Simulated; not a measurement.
input.yaml

```yaml
crystal:
  lattice:
    - [3.5113765836, 0.0, 0.0]
    - [-1.7556882918, 3.0409413236, 0.0]
    - [0.0, 0.0, 11.7124410443]
  atoms:
    - { symbol: Pr, position: [1.0, 0.0, 0.0], spin: 2.405 }
    - { symbol: Pr, position: [1.0, 0.0, 0.5], spin: 2.405 }
    - { symbol: Pr, position: [0.3333333333, 0.6666666667, 0.75], spin: -2.616 }
    - { symbol: Pr, position: [0.6666666667, 0.3333333333, 0.25], spin: -2.616 }
hamiltonian:
  xc: r2scan
  pseudopotentials:
    kind: paw
    paw:
      Pr: "pseudopotentials/Pr.paw"
basis:
  ecutwfc: 500
  fft_grid_basis: typed
kpoints:
  mp_grid: { grid: [13, 13, 4], shift: [0, 0, 0] }
magnetization:
  spin_polarized: true
scf:
  occupations: { method: fermi_dirac, width: 0.05 }
output:
  stress: true
```

Terminal output

```
band count auto-derived: 59 (N_el = 52.0; filled up to band 26; 38 by the electrons, moments and atoms)
Engine: dft, aarch64-unknown-linux-gnu
Pseudopotentials: kind: paw
Pseudopotential: Pr, paw, valence charge 13, recommended cutoff 500 eV (meta_gga) 
Functional definition: r2SCAN
  parameter k0 = 0.174
  parameter k1 = 0.065
  parameter a1 = 4.9479
  exchange = r2scan_x(k0 = k0, k1 = k1, a1 = a1)
  correlation = r2scan_c
Crystal: 4 atoms, lattice volume = 125.064 Å³
Basis set: ecut = 500 eV, 3187 PW (Γ), exchange–correlation on 108×108×360 points (64 copies of the dense FFT grid, shifted against one another)
Bands: 59, of which v1, the nominal top of the filled ones, is band 26 counted from 1 (25 counted from 0)
Symmetry: 24 space group operations
Space group: P63/mmc (ITA 194), of the structure as read, at distance tolerance 5.0e-5 Å
Magnetic group: BNS 194.263 (UNI 1493), of the structure as read, at distance tolerance 5.0e-5 Å
k-points: 63 of 676
Non-local potential: Pr, projectors of the file, l = 0: 3, l = 1: 2, l = 2: 2, l = 3: 3
PAW form: soft (Blöchl's): semilocal exchange-correlation on the pseudo side does not see the compensation charge
PAW frozen core: Pr, regenerated for the run's functional (the file was generated under x = pbe(κ = 0.804, μ = 0.2195149727645171), c = pbe(β = 0.06672455060314922))
PAW one-centre angular grid: Pr, 2702 points (default); XC on 160 Gauss nodes
Initial density: superposition of atomic densities (chi_scale 0.1, normalization cell)
Starting moments: Σ|m| = 10.042 μB on 4 of 4 sites
Initial wavefunctions: pseudopotential atomic-orbital guess
Functional: x = r2scan, c = r2scan; τ floored in thin density (d = 2e-4 eV/Å³)
iter 1 solved again at ethr=2.68e-3 eV; its pass at ethr=3.10e-3 eV (dr2=1.39e0 eV) is discarded
SCF iter   1: F=—  HF=-27788.904632 eV  |F-HF|=—  |Δ(HF+E_count)|=         —  Δρ=3.37e-2 (↑3.37e-2 ↓3.34e-2)  dr2=1.44e0  dr2_τ=1.30e-2  dr2_m=9.66e-1  M=-0.299 μB ∫|m|=8.942 μB  β_m=0.94  ethr=2.68e-3  ⟨swp⟩=2.2  Hψ=34092  notcnv=0
Mixer restart at iter 1: flushing history
spin=Collinear: Kerker preconditioning applied to the charge; magnetization (m = ρ↑ − ρ↓) channel mixes plain (no charge-response kernel on spin).
...
SCF iter  33: F=—  HF=-27794.232693 eV  |F-HF|=—  |Δ(HF+E_count)|=   4.41e-4  Δρ=2.39e-4 (↑2.21e-4 ↓2.39e-4)  dr2=2.46e-4  dr2_τ=1.06e-6  dr2_m=3.06e-6  M=-0.234 μB ∫|m|=10.197 μB  β_m=1.00  ethr=9.05e-7  ⟨swp⟩=2.7  Hψ=10855  notcnv=0  defer=1902  κ⁻¹=4.1e-3(r=4)
SCF iter  34: F=—  HF=-27794.233067 eV  |F-HF|=—  |Δ(HF+E_count)|=   3.74e-4  Δρ=1.38e-4 (↑1.18e-4 ↓1.38e-4)  dr2=7.20e-5  dr2_τ=2.52e-7  dr2_m=2.25e-6  M=-0.237 μB ∫|m|=10.210 μB  β_m=1.00  ethr=4.74e-7  ⟨swp⟩=2.0  Hψ=10582  notcnv=0  defer=1902  κ⁻¹=9.2e-4(r=5)
SCF iter  35: F=—  HF=-27794.233141 eV  |F-HF|=—  |Δ(HF+E_count)|=   7.38e-5  Δρ=8.28e-5 (↑6.30e-5 ↓8.28e-5)  dr2=1.97e-5  dr2_τ=1.96e-7  dr2_m=1.66e-6  M=-0.235 μB ∫|m|=10.216 μB  β_m=1.00  ethr=1.39e-7  ⟨swp⟩=2.0  Hψ=10722  notcnv=0  defer=1902  κ⁻¹=3.2e-4(r=6)
SCF iter  36: F=—  HF=-27794.233153 eV  |F-HF|=—  |Δ(HF+E_count)|=   1.29e-5  Δρ=4.39e-5 (↑3.97e-5 ↓4.39e-5)  dr2=4.75e-6  dr2_τ=6.52e-8  dr2_m=6.47e-7  M=-0.232 μB ∫|m|=10.214 μB  β_m=1.00  ethr=3.78e-8  ⟨swp⟩=2.0  Hψ=10729  notcnv=0  defer=1902  κ⁻¹=6.4e-5(r=7)
SCF iter  37: F=—  HF=-27794.233162 eV  |F-HF|=—  |Δ(HF+E_count)|=   8.51e-6  Δρ=2.48e-5 (↑2.48e-5 ↓2.41e-5)  dr2=1.62e-6  dr2_τ=1.50e-8  dr2_m=8.54e-8  M=-0.231 μB ∫|m|=10.210 μB  β_m=1.00  ethr=9.14e-9  ⟨swp⟩=2.1  Hψ=10931  notcnv=0  defer=1902  κ⁻¹=2.8e-5(r=8)
SCF iter  38: F=—  HF=-27794.233164 eV  |F-HF|=—  |Δ(HF+E_count)|=   1.90e-6  Δρ=1.22e-5 (↑1.22e-5 ↓1.12e-5)  dr2=4.21e-7  dr2_τ=3.17e-9  dr2_m=1.76e-8  M=-0.232 μB ∫|m|=10.207 μB  β_m=1.00  ethr=3.11e-9  ⟨swp⟩=2.0  Hψ=10697  notcnv=0  defer=1902  κ⁻¹=1.6e-5(r=8)
SCF iter  39: F=—  HF=-27794.233165 eV  |F-HF|=—  |Δ(HF+E_count)|=   8.47e-7  Δρ=5.21e-6 (↑5.21e-6 ↓4.43e-6)  dr2=7.28e-8  dr2_τ=6.43e-10  dr2_m=6.29e-9  M=-0.232 μB ∫|m|=10.207 μB  β_m=1.00  ethr=8.10e-10  ⟨swp⟩=2.2  Hψ=10935  notcnv=0  defer=1902  κ⁻¹=7.2e-6(r=8)
SCF iter  40: F=-27794.233165 eV  HF=-27794.233165 eV  |F-HF|=2.49e-8  |Δ(HF+E_count)|=   1.21e-7  Δρ=5.99e-6 (↑5.99e-6 ↓1.70e-6)  dr2=5.61e-8  dr2_τ=2.17e-10  dr2_m=1.09e-8  M=-0.231 μB ∫|m|=10.207 μB  ethr=1.40e-10  ⟨swp⟩=10.0  Hψ=43966  notcnv=0
SCF 1 converged in 40 iterations: F = -27794.233165 eV  dr2 = 5.61e-8
Symmetry: 4 space group operations
k-points: 147 of 676 (time reversal used)
Initial density: read from a saved state, or passed on in memory by an earlier SCF of this step, an earlier step, the calling program or the single point that the run made first
Starting moments: Σ|m| = 10.042 μB on 4 of 4 sites; this step starts from the density that it was given
Initial wavefunctions: those read from a saved state, or passed on in memory by an earlier step or the calling program
iter 1 solved again at ethr=1.08e-10 eV; its pass at ethr=1.92e-6 eV (dr2=5.61e-8 eV) is discarded
SCF iter   1: F=—  HF=-27794.233165 eV  |F-HF|=—  |Δ(HF+E_count)|=         —  Δρ=5.99e-6 (↑5.99e-6 ↓1.70e-6)  dr2=5.61e-8  dr2_τ=2.17e-10  dr2_m=1.09e-8  M=-0.231 μB ∫|m|=10.207 μB  ethr=1.08e-10  ⟨swp⟩=1.0  Hψ=67034  notcnv=0
spin=Collinear: Kerker preconditioning applied to the charge; magnetization (m = ρ↑ − ρ↓) channel mixes plain (no charge-response kernel on spin).
SCF iter   2: F=—  HF=-27794.234676 eV  |F-HF|=—  |Δ(HF+E_count)|=   1.51e-3  Δρ=5.98e-4 (↑5.98e-4 ↓4.71e-4)  dr2=6.39e-4  dr2_τ=1.76e-6  dr2_m=1.69e-4  M=-0.257 μB ∫|m|=10.215 μB  ethr=1.92e-6  ⟨swp⟩=1.0  Hψ=58149  notcnv=0
SCF iter   3: F=—  HF=-27794.239297 eV  |F-HF|=—  |Δ(HF+E_count)|=   4.62e-3  Δρ=4.94e-4 (↑3.13e-4 ↓4.94e-4)  dr2=7.77e-4  dr2_τ=8.08e-6  dr2_m=6.49e-5  M=-0.310 μB ∫|m|=10.269 μB  ethr=1.92e-6  ⟨swp⟩=1.0  Hψ=49017  notcnv=0
SCF iter   4: F=—  HF=-27794.254794 eV  |F-HF|=—  |Δ(HF+E_count)|=   1.55e-2  Δρ=5.19e-4 (↑3.78e-4 ↓5.19e-4)  dr2=2.74e-4  dr2_τ=7.62e-6  dr2_m=1.53e-4  M=-0.439 μB ∫|m|=10.329 μB  ethr=1.92e-6  ⟨swp⟩=1.1  Hψ=57578  notcnv=0
SCF iter   5: F=—  HF=-27794.262811 eV  |F-HF|=—  |Δ(HF+E_count)|=   8.02e-3  Δρ=3.44e-4 (↑1.94e-4 ↓3.44e-4)  dr2=2.41e-4  dr2_τ=1.19e-6  dr2_m=6.12e-5  M=-0.524 μB ∫|m|=10.331 μB  ethr=1.02e-6  ⟨swp⟩=1.0  Hψ=52184  notcnv=0
SCF iter   6: F=—  HF=-27794.264398 eV  |F-HF|=—  |Δ(HF+E_count)|=   1.59e-3  Δρ=1.14e-4 (↑9.62e-5 ↓1.14e-4)  dr2=9.58e-5  dr2_τ=7.05e-7  dr2_m=5.40e-6  M=-0.552 μB ∫|m|=10.329 μB  ethr=7.47e-7  ⟨swp⟩=1.0  Hψ=48972  notcnv=0
```

The calculation hadn't finished when its time ran out.

With an open f shell the SCF can settle in more than one state.
